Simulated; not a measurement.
Results of RPBE (PAW) for chalcopyrite AgGaS2.

From the output:

```
Crystal: 8 atoms, lattice volume = 184.761 Å³
Basis set: ecut = 520 eV, 4955 PW (Γ), exchange–correlation on 108×108×108 points (8 copies of the dense FFT grid, shifted against one another)
Bands: 53, of which v1, the nominal top of the filled ones, is band 44 counted from 1 (43 counted from 0)
Symmetry: 8 space group operations
Space group: I-42d (ITA 122), of the structure as read, at distance tolerance 5.7e-5 Å
k-points: 59 of 512 (time reversal used)
Functional: x = rpbe, c = pbe(β = 0.06672455060314922)
SCF iter   1: F=—  HF=-26400.689660 eV  |F-HF|=—  |Δ(HF+E_count)|=         —  Δρ=3.74e-3  dr2=2.30e-2
SCF iter   2: F=—  HF=-26400.689251 eV  |F-HF|=—  |Δ(HF+E_count)|=   4.10e-4  Δρ=1.55e-3  dr2=3.84e-3
  ...
SCF iter   8: F=—  HF=-26400.690068 eV  |F-HF|=—  |Δ(HF+E_count)|=   1.12e-6  Δρ=2.23e-6  dr2=7.70e-9
SCF iter   9: F=-26400.690068 eV  HF=-26400.690068 eV  |F-HF|=1.20e-9  |Δ(HF+E_count)|=   3.80e-8  Δρ=3.97e-7  dr2=3.26e-10
SCF 1 converged in 9 iterations: F = -26400.690068 eV  dr2 = 3.26e-10
SCF converged after 9 iterations
Free energy (F): -26400.690068 eV
Internal energy: -26400.690068 eV  (E = F + TS)
E sigma→0 (E₀):  -26400.690068 eV
Fermi energy:    6.872144 eV
--- Forces (eV/Å), atoms counted from 1 ---
  atom   1  Ga     0.00000000    -0.00000000     0.00000000
  atom   2  Ga     0.00000000     0.00000000     0.00000000
  atom   3  Ag     0.00000000     0.00000000     0.00000000
  atom   4  Ag     0.00000000    -0.00000000     0.00000000
  atom   5  S      0.00049674     0.00000000     0.00000000
  atom   6  S     -0.00000000    -0.00049674     0.00000000
  atom   7  S     -0.00049674    -0.00000000    -0.00000000
  atom   8  S     -0.00000000     0.00049674    -0.00000000
--- Stress (GPa, compression-positive) ---
       -0.007510       0.000000      -0.000000
        0.000000      -0.007510       0.000000
        0.000000       0.000000       0.002506
  P = ⅓ Tr σ = -0.0042 GPa (-0.042 kbar)
```

Task: Write an input file that could have produced this run (the log leaves some choices open).

Result: Several could match; the one computed here: 
Input:
```yaml
crystal:
  lattice:
    - [-2.9357306068, 2.9357306068, 5.359423778]
    - [2.9357306068, -2.9357306068, 5.359423778]
    - [2.9357306068, 2.9357306068, -5.359423778]
  atoms:
    - { symbol: Ga, position: [0.5, 0.5, 0.0] }
    - { symbol: Ga, position: [0.25, 0.75, 0.5] }
    - { symbol: Ag, position: [0.0, 0.0, 0.0] }
    - { symbol: Ag, position: [0.75, 0.25, 0.5] }
    - { symbol: S, position: [0.875, 0.8351407242, 0.4601407242] }
    - { symbol: S, position: [0.1648592758, 0.625, 0.0398592758] }
    - { symbol: S, position: [0.375, 0.4148592758, 0.5398592758] }
    - { symbol: S, position: [0.5851407242, 0.125, 0.9601407242] }
basis:
  ecutwfc: 520
  ecutrho_ratio: 4
  xc_grid: 2
kpoints:
  mp_grid: { grid: [8, 8, 8] }
  band_path:
    path:
      - [0.0, 0.0, 0.0]
      - [0.0, 0.0, 0.071429]
      - [0.0, 0.0, 0.142857]
      - [0.0, 0.0, 0.214286]
      - [0.0, 0.0, 0.285714]
      - [0.0, 0.0, 0.357143]
      - [0.0, 0.0, 0.428571]
      - [0.0, 0.0, 0.5]
      - [0.125, 0.125, 0.375]
      - [0.25, 0.25, 0.25]
      - [0.1875, 0.3125, 0.1875]
      - [0.125, 0.375, 0.125]
      - [0.0625, 0.4375, 0.0625]
      - [0.0, 0.5, 0.0]
      - [0.0, 0.4, 0.0]
      - [0.0, 0.3, 0.0]
      - [0.0, 0.2, 0.0]
      - [0.0, 0.1, 0.0]
      - [0.1, 0.1, -0.1]
      - [0.2, 0.2, -0.2]
      - [0.3, 0.3, -0.3]
      - [0.4, 0.4, -0.4]
      - [0.5, 0.5, -0.5]
      - [0.441671, 0.558329, -0.441671]
      - [0.383342, 0.616658, -0.383342]
      - [0.325013, 0.674987, -0.325013]
      - [-0.325013, 0.325013, 0.325013]
      - [-0.270844, 0.270844, 0.270844]
      - [-0.216675, 0.216675, 0.216675]
      - [-0.162506, 0.162506, 0.162506]
      - [-0.108338, 0.108338, 0.108338]
      - [-0.054169, 0.054169, 0.054169]
      - [-0.150026, 0.150026, 0.5]
      - [0.5, 0.5, -0.150026]
      - [0.5, 0.5, -0.237519]
      - [0.5, 0.5, -0.325013]
      - [0.5, 0.5, -0.412506]
    npoints: 1
hamiltonian:
  xc: rpbe
  dispersion: none
  pseudopotentials: { kind: paw }
scf:
  occupations: { method: fermi_dirac, width: 0.01 }
  convergence: { dr2_threshold: 0.0000000008 }
output:
  forces: true
  stress: true
  eigenvalues: true
  write_bands: true
```

The PAW data were made under PBE.

Cost on a shared machine: around 2.1 core-minutes (rough).

The program is a code for electronic structure.
